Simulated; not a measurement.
Calculated with an electronic-structure code (gas phase, PBE0-D4/def2-TZVP geometries, no zero-point term in ΔE). CCSD(T)/CBS is the MP2 limit (def2-TZVPP, def2-QZVPP) plus CCSD(T) − MP2 in def2-TZVPP, frozen cores. This one scheme is used for every species. Each species was taken in one conformer, which may not be the lowest.

Reaction (substitution at a C–C bond): `CC(=S)C(=N)F` + NH₃ → `CC(N)=S` + `N=CF`

```json
{"species": "`CC(=S)C(=N)F`", "CCSD(T)/CBS(def2) energy (Eh)": "-668.79628"}
{"species": "NH₃", "CCSD(T)/CBS(def2) energy (Eh)": "-56.50880"}
{"species": "`CC(N)=S`", "CCSD(T)/CBS(def2) energy (Eh)": "-531.59204"}
{"species": "`N=CF`", "CCSD(T)/CBS(def2) energy (Eh)": "-193.72220"}
```

**Question.** Work out ΔE.

**Answer.** ΔE = (-531.59204) + (-193.72220) − (-668.79628) − (-56.50880) = -0.00916 Eh = -24.0 kJ/mol.

**Question.** What do rigid-rotor, harmonic-oscillator terms from PBE0-D4/def2-TZVP frequencies (298.15 K, 1 bar) make of the CCSD(T)/CBS value? (Estimate.)

**Answer.** Computed: ΔZPE = +4.7 kJ/mol, ΔH = -21.7 kJ/mol, ΔS = 27 J/(mol·K), ΔG = -29.6 kJ/mol. Modes under 50 cm⁻¹ make the entropy rough.

Largest T1 diagnostic among the species: 0.016.

The D4 term adds +5.1 kJ/mol with B3LYP and +2.9 kJ/mol with PBE0; it sums over pairs of atoms, weighted by their polarisabilities, and B3LYP, whose exchange is more repulsive, gets the larger term. In def2-TZVPP, CCSD(T) changes the Hartree–Fock value by +28.1 kJ/mol (the triples alone add +3.8 kJ/mol) and MP2 changes it by +28.5 kJ/mol.

B3LYP here is the variant with VWN-RPA as its local correlation; programs differ in this.

Wall times of runs on species here (4 to 10 atoms): PBE0-D4/def2-TZVPP single point (4 runs), 0.46 to 2.6 s each on 2 to 4 threads; MP2/def2-QZVPP single point (2 runs), 18 to 21 s each on 2 to 4 threads; CCSD(T)/def2-TZVPP single point (4 runs), 1.6 s to 2.3 min each on 2 to 4 threads; CCSD(T)/def2-QZVPP single point (2 runs), 10 s to 5.7 min each on 2 threads. They ran on various AMD EPYC and Arm Neoverse processors. The hosts were shared with other jobs. The program was a development build.
